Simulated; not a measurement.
A nudged elastic band was laid between two geometries of CH₄OS₂ (8 atoms, charge 0, multiplicity 1).

The calculation used RKS B3LYP-D4/6-31G*.

```
movable images  : 5
climbing image  : yes
spring          : 5.0 eV/Å²
optimiser       : quadratic models (default)
start path      : through a guess of the saddle point
force threshold : 0.05 eV/Å
iteration limit : 60
end points      : relaxed
```

Image 0:

```xyz
8
Properties=species:S:1:pos:R:3
C -0.418 1.143 -0.521
S 0.306 0.761 1.125
S 1.430 -0.926 0.799
O 0.386 -2.251 0.990
H 0.366 1.255 -1.272
H -0.953 2.091 -0.410
H -1.127 0.370 -0.823
H 0.010 -2.443 0.112
```

Image 6:

```xyz
8
Properties=species:S:1:pos:R:3
C -0.408 1.233 -0.550
S 0.194 0.619 1.075
S 1.373 -0.983 0.564
O 0.311 -2.281 0.303
H 0.431 1.521 -1.185
H -1.031 2.109 -0.342
H -1.010 0.465 -1.039
H 0.139 -2.682 1.174
```

**Question.** Which bonds break or form, and what moves?

**Answer.** No bond is made or broken. The dihedral S2–S3–O4–H8 goes from 91 to -85°.

**Question.** Give the energies along the band, and the barrier.

**Answer.** It converged. The highest image is number 3 of 0 to 6, 0.253 eV above the first end and 0.308 eV above the last; the last end lies 0.055 eV below the first. A vibrational analysis at the climbing image gives one clearly imaginary mode, 393i cm⁻¹: a first-order saddle point.

| image | path coordinate (Å) | energy (eV) | dihedral S2–S3–O4–H8 (°) |
| --- | --- | --- | --- |
| 0 | 0.00 | 0.000 | 91 |
| 1 | 0.36 | 0.046 | 113 |
| 2 | 0.73 | 0.181 | 146 |
| 3 | 1.09 | 0.253 | -180 |
| 4 | 1.46 | 0.173 | -146 |
| 5 | 1.83 | 0.009 | -112 |
| 6 | 2.19 | -0.055 | -85 |

**Question.** What is the geometry of the highest image?

**Answer.** 
```xyz
8
Properties=species:S:1:pos:R:3
C -0.417 1.233 -0.528
S 0.342 0.762 1.080
S 1.331 -0.953 0.651
O 0.026 -2.098 0.738
H 0.353 1.400 -1.284
H -0.968 2.161 -0.349
H -1.108 0.453 -0.851
H 0.441 -2.958 0.542
```

**Question.** What are the harmonic wavenumbers there?

**Answer.** 393i, 114, 142, 236, 285, 525, 672, 678, 987, 990, 1171, 1374, 1488, 1506, 3071, 3161, 3182, 3691 cm⁻¹.

The band took 7 iterations and roughly 70 core-seconds.

The run took 73 s on 1 thread of Intel(R) Xeon(R) 6975P-C (Granite Rapids), on a shared host, peak memory 0.16 GiB.
